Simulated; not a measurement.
in.yaml

```yaml
crystal:
  periodic: [false, false, false]
  atoms:
    - {symbol: Li, position_ang: [0.000000, 0.000000, 0.000000]}
    - {symbol: Li, position_ang: [0.000000, 0.000000, 2.589000]}
basis:
  gaussian: {orbitals: "6-31++G**"}
total_charge: -1
magnetization: {spin_polarized: true, initial_magnetization: 3}
hamiltonian: {pseudopotentials: {relativity: scalar}}
correlation: {method: ccsdt_q, electrons: valence}
output: {forces: true}
```

```sh
$ dft run in.yaml --threads 1 --pin off --events-out ev --progress --plain --max-ram 2393MiB
```

**Question.** Roughly how long does this take on 1 thread of Arm Neoverse V1, shared host, and how much host memory?

**Answer.** 67 s wall and 0.87 GiB.

```
579 factors; integrals over basis functions are off by at most 1.1e-7 eV
mean field evaluation 1: about -403.0325 eV, gradient 2.8e0 eV
mean field evaluation 2: about -403.0421 eV, gradient 2.8e0 eV
mean field evaluation 4: about -403.4644 eV, gradient 2.8e-1 eV
mean field evaluation 8: about -403.4689 eV, gradient 1.0e-1 eV
mean field evaluation 16: about -403.4703 eV, gradient 2.5e-4 eV
mean field evaluation 32: about -404.1940 eV, gradient 1.3e-2 eV
mean field evaluation 64: about -404.0468 eV, gradient 1.3e0 eV
mean field evaluation 96: about -404.1830 eV, gradient 3.1e-1 eV
mean field evaluation 128: about -404.1880 eV, gradient 6.7e-6 eV
mean field evaluation 160: about -404.1296 eV, gradient 3.1e-5 eV
...
cycle   6  -0.39171241 eV  change    1.1e-4 eV  update   7.2e-4
cycle   7  -0.39204150 eV  change   -3.3e-4 eV  update   2.7e-4
cycle   8  -0.39194468 eV  change    9.7e-5 eV  update   1.2e-4
cycle   9  -0.39190709 eV  change    3.8e-5 eV  update   4.8e-5
cycle  10  -0.39192898 eV  change   -2.2e-5 eV  update   2.5e-5
cycle  11  -0.39192699 eV  change    2.0e-6 eV  update   1.2e-5
cycle  12  -0.39192570 eV  change    1.3e-6 eV  update   6.3e-6
cycle  13  -0.39192545 eV  change    2.5e-7 eV  update   1.9e-6
cycle  14  -0.39192604 eV  change   -5.9e-7 eV  update   8.8e-7
cycle  15  -0.39192600 eV  change    3.4e-8 eV  update   3.3e-7
perturbative correction -0.00004311 eV, -0.0000015843 hartree
the calculation of the forces begins
Total energy: -404.52158046 eV, -14.8658938872 hartree
Relativity: scalar
Atom 0 at     0.000000     0.000000     0.000000 Å, force     0.000000    -0.000000    -0.562163 eV/Å
Atom 1 at     0.000000     0.000000     2.589000 Å, force     0.000000     0.000000     0.562163 eV/Å
Dipole moment:     0.000000    -0.000000    -0.000000 e Å
```

Forces (eV/Å):
```
Li   0.000  0.000 -0.562
Li   0.000  0.000  0.562
```
